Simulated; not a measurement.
in.yaml

```yaml
crystal:
  periodic: [false, false, false]
  atoms:
    - {symbol: Na, position_ang: [-0.136167, 0.000000, 0.000000]}
    - {symbol: H, position_ang: [1.552897, 0.000000, -1.189297]}
    - {symbol: H, position_ang: [1.552897, 0.000000, 1.189297]}
basis:
  gaussian: {orbitals: def2-mTZVP}
total_charge: -1
magnetization: {spin_polarized: true, initial_magnetization: 0}
correlation: {method: ccsdt, electrons: all}
scf: {lower_state_search: off}
```

```sh
$ dft run in.yaml --threads 1 --pin off --events-out ev --progress --plain --max-ram 2393MiB
```

The program prints:

```
these checks for a lower state are left out or cut short: stability, starts, cluster_reference, orbital_swaps, neighbouring_geometries, increment
369 factors; integrals over basis functions are off by at most 1.6e-7 eV
mean field evaluation 1: about -4431.5569 eV, gradient 3.8e0 eV
mean field evaluation 2: about -4431.5587 eV, gradient 3.8e0 eV
mean field evaluation 4: about -4431.8535 eV, gradient 3.3e-1 eV
mean field evaluation 8: about -4431.8582 eV, gradient 3.2e-3 eV
mean field -4431.85815837 eV, -162.8677832989 hartree, gradient 2.6e-6 eV, S^2 0.000000; 0 other end points of the search recorded, 0 dependent functions left out
reference -4431.85815837 eV, -162.8677832989 hartree; 7, 7 occupied and 13, 13 virtual orbitals, 369 factors
second order -2.82754945 eV of doubles, -0.00000000 eV of singles
cycle   1  -3.07727192 eV  change   -2.5e-1 eV  update   8.8e-2
cycle   2  -3.40487165 eV  change   -3.3e-1 eV  update   5.4e-2
cycle   3  -3.50719672 eV  change   -1.0e-1 eV  update   3.3e-2
cycle   4  -3.47863922 eV  change    2.9e-2 eV  update   1.4e-2
cycle   5  -3.49100188 eV  change   -1.2e-2 eV  update   6.6e-3
cycle   6  -3.49921567 eV  change   -8.2e-3 eV  update   3.5e-3
cycle   7  -3.49739347 eV  change    1.8e-3 eV  update   1.6e-3
cycle   8  -3.49741198 eV  change   -1.9e-5 eV  update   7.8e-4
cycle   9  -3.49786741 eV  change   -4.6e-4 eV  update   3.5e-4
cycle  10  -3.49779457 eV  change    7.3e-5 eV  update   1.7e-4
cycle  11  -3.49791708 eV  change   -1.2e-4 eV  update   7.0e-5
cycle  12  -3.49786700 eV  change    5.0e-5 eV  update   3.0e-5
cycle  13  -3.49787273 eV  change   -5.7e-6 eV  update   1.6e-5
cycle  14  -3.49788572 eV  change   -1.3e-5 eV  update   5.9e-6
cycle  15  -3.49788725 eV  change   -1.5e-6 eV  update   1.7e-6
cycle  16  -3.49788862 eV  change   -1.4e-6 eV  update   7.3e-7
Total energy: -4435.35604700 eV, -162.9963283348 hartree
Checks for a lower state left out: stability, starts, cluster_reference, orbital_swaps, neighbouring_geometries, increment
```

Ran on 1 thread of AMD EPYC 7B13, shared host: 1.8 s wall, 0.19 GiB peak host memory.
